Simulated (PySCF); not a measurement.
Parents of the type formyl-X, proton added and the species left after one step. Gas-phase values, no solvent. One relaxed conformer stands for each flexible species; it need not be the lowest. The site is fixed along the series; a substituent can offer a better one. Strings in code marks are SMILES.

Calculation: TPSSh-D3(BJ)/def2-TZVP run with PySCF. All candidates: charge +1, multiplicity 1. Excitations are Tamm–Dancoff values on a coarser integration grid. The basis has no diffuse functions, so Rydberg states are missing or too high.

The HOMO–LUMO gap is 7.14 eV and the LUMO is -10.59 eV. The S1 excitation (TDA) is 6.25 eV.

Problem. Say which member has these values.
A. `[H]/[O+]=C/[S@@](C)=O` (O–S–C–O torsion 165°)
B. `[H]/[O+]=C\B(O)O`
C. `[H]/[O+]=C\O` (H–O–C–O torsion 0°)
D. `C=[OH+]`

Solution. D, `C=[OH+]`. The others give `[H]/[O+]=C/[S@@](C)=O` (O–S–C–O torsion 165°): 3.10 eV, -9.18 eV, 3.96 eV; `[H]/[O+]=C\B(O)O`: 4.24 eV, -9.72 eV, 3.69 eV; `[H]/[O+]=C\O` (H–O–C–O torsion 0°): 8.34 eV, -8.76 eV, 7.98 eV
